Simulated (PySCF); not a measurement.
Screening by computed properties: pick the candidate that meets the target.

Species are written as SMILES; each is one conformer at its optimised geometry, gas phase, non-relativistic unless stated; the electronic structure was computed with PySCF and density fitting.

Dipoles, sizes and rotational constants follow the conformer. The torsions of the flexible species, by atom-mapped SMILES:
- `[O:1]=[CH:2][NH:3][C:4]1=[CH:5][CH2:6]1`: O1–C2–N3–C4 0°, C2–N3–C4–C5 180°
- `[SiH3:1][CH2:2][GeH2:3][CH2:4][GeH3:5]`: Si1–C2–Ge3–C4 58°, C2–Ge3–C4–Ge5 56°
- `[CH3:1][CH2:2][GeH2:3][GeH2:4][SiH3:5]`: C1–C2–Ge3–Ge4 57°, C2–Ge3–Ge4–Si5 43°
- `[OH:1][CH2:2][c:3]1[cH:4][s:5][c:6]2[cH:7][cH:8][nH:9][c:10]12`: O1–C2–C3–C4 -144°, H–O1–C2–C3 60°

The conformers of `C[C@H]1CC[N]([GeH3])C1` aren't listed.

Question: Wanted: vertical ionisation energy below 9.6 eV (ΔSCF wB97X-D/def2-SVPD) and dipole moment below 3 D (wB97X-D/def2-SVPD), at PBE0-D3(BJ)/def2-SVP geometries. Which candidate meets both?
A. `[SiH3][CH2][GeH2][CH2][GeH3]`
B. `O=CNC1=CC1`
C. `Cl/C=C\Cl`
D. `[SiH3][GeH2][GeH2][CH2]C`

Answer: D. Computed values:
```
                     species  vertical ionisation energy  dipole moment
                  O=CNC1=CC1                     8.64 eV         3.84 D
    [SiH3][GeH2][GeH2][CH2]C                     9.38 eV         0.84 D
                   Cl/C=C\Cl                     9.74 eV         1.95 D
[SiH3][CH2][GeH2][CH2][GeH3]                    10.31 eV         0.37 D
```

Question: Wanted: static isotropic polarisability above 120 au (wB97X-D/def2-SVPD) and HOMO–LUMO gap above 10.6 eV (wB97X-D/def2-SVPD), at PBE0-D3(BJ)/def2-SVP geometries. Which candidate meets both?
A. `Cl/C=C\Cl`
B. `[SiH3][CH2][GeH2][CH2][GeH3]`
C. `c12cc[nH]c1c(CO)cs2`
D. `C[CH2][GeH2][GeH2][SiH3]`
E. `O=CNC1=CC1`
F. `C[C@H]1CC[N]([GeH3])C1`
G. `[H][Si]([H])(C)N(C)C`

Answer: D. Computed values:
| species | static isotropic polarisability | HOMO–LUMO gap |
| --- | --- | --- |
| Cl/C=C\Cl | 53.1 au | 10.47 eV |
| O=CNC1=CC1 | 59.5 au | 9.49 eV |
| [H][Si]([H])(C)N(C)C | 74.0 au | 10.18 eV |
| C[C@H]1CC[N]([GeH3])C1 | 96.2 au | 9.94 eV |
| c12cc[nH]c1c(CO)cs2 | 109.5 au | 8.93 eV |
| [SiH3][CH2][GeH2][CH2][GeH3] | 114.0 au | 11.89 eV |
| C[CH2][GeH2][GeH2][SiH3] | 122.7 au | 10.79 eV |

Question: Wanted: lowest singlet excitation between 5.2 eV and 5.6 eV (TDDFT wB97X-D/def2-SVPD) and HOMO energy above -9 eV (wB97X-D/def2-SVPD), at PBE0-D3(BJ)/def2-SVP geometries. Which candidate meets both?
A. `Cl/C=C\Cl`
B. `[H][Si]([H])(C)N(C)C`
C. `[GeH3][CH2][GeH2][CH2][SiH3]`
D. `[H][Si]([H])([H])NC(C)C`
E. `O=CNC1=CC1`
F. `OCC1=CSC2=C1NC=C2`

Answer: E. Computed values:
```
                     species  lowest singlet excitation  HOMO energy
           OCC1=CSC2=C1NC=C2                    5.15 eV     -7.60 eV
                  O=CNC1=CC1                    5.34 eV     -8.36 eV
        [H][Si]([H])(C)N(C)C                    5.95 eV     -8.03 eV
     [H][Si]([H])([H])NC(C)C                    6.15 eV     -8.59 eV
                   Cl/C=C\Cl                    6.30 eV     -9.31 eV
[GeH3][CH2][GeH2][CH2][SiH3]                    7.89 eV    -10.22 eV
```

Timing: 8 timed runs behind this (TDDFT wB97X-D/def2-SVPD; inputs of 6 to 20 atoms) took 11 s to 6.2 min of wall time each (median 2.2 min), on one thread of Arm Neoverse N1 or Arm Neoverse V1 (where recorded). Some hosts were shared with other jobs, which can slow a run.
